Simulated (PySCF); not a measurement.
Isomers of C3H8O2, one GFN2-xTB conformer each. Single-point energies are computed at PBE0/pcSseg-1 (PySCF, gas phase, no added dispersion term), electronic only.

```
SMILES  GFN2-xTB relative energy (kcal/mol)
 OCCCO                                  0.0
 COCCO                                  3.7
 COCOC                                  0.3
```

Conformers: `[OH:1][CH2:2][CH2:3][CH2:4][OH:5]` with H–O1–C2–C3 -53°, O1–C2–C3–C4 66°, C2–C3–C4–O5 -62°, C3–C4–O5–H -62°; `[CH3:1][O:2][CH2:3][CH2:4][OH:5]` with C1–O2–C3–C4 180°, O2–C3–C4–O5 -63°, C3–C4–O5–H 51°; `[CH3:1][O:2][CH2:3][O:4][CH3:5]` with C1–O2–C3–O4 -67°, O2–C3–O4–C5 -68°.

**Question.** What does PBE0/pcSseg-1 give for the same structures?

**Answer.** 
```json
{"SMILES": "OCCCO", "PBE0/pcSseg-1 E (Eh)": "-269.23527", "PBE0/pcSseg-1 (kcal/mol)": "0.0", "GFN2-xTB (kcal/mol)": "0.0", "point group": "–"}
{"SMILES": "COCCO", "PBE0/pcSseg-1 E (Eh)": "-269.22123", "PBE0/pcSseg-1 (kcal/mol)": "8.8", "GFN2-xTB (kcal/mol)": "3.7", "point group": "C1"}
{"SMILES": "COCOC", "PBE0/pcSseg-1 E (Eh)": "-269.21628", "PBE0/pcSseg-1 (kcal/mol)": "11.9", "GFN2-xTB (kcal/mol)": "0.3", "point group": "C2"}
```

Both levels put the same isomer lowest; measured from each level's own lowest isomer, the values differ by up to 11.6 kcal/mol (COCOC: 0.3 against 11.9). As drawn, the lowest has an O–H bond, which the highest lacks.

**Question.** Which frontier levels, dipoles and rotational constants go with these structures?

**Answer.** 
| SMILES | HOMO (eV, PBE0/pcSseg-1) | LUMO (eV) | dipole (D) | A, B, C (MHz) |
| --- | --- | --- | --- | --- |
| OCCCO | -7.43 | 1.16 | 2.59 | 7633, 3991, 2916 |
| COCCO | -7.64 | 1.50 | 2.44 | 13475, 2704, 2448 |
| COCOC | -7.78 | 1.68 | 0.29 | 10475, 3251, 3055 |

**Question.** As an exercise, what shares would exp(−E/RT) give at 1000 K from these electronic energies alone (no entropy, no degeneracies)?

**Answer.** RT = 1.987 kcal/mol: OCCCO 98.6 %, COCCO 1.2 %, COCOC 0.2 %.

Time and hardware: 3 timed runs behind this (PBE0/pcSseg-1 NMR shielding; inputs of 13 atoms) needed 7.5 to 9.5 s of wall time each, on one thread (processor not recorded).
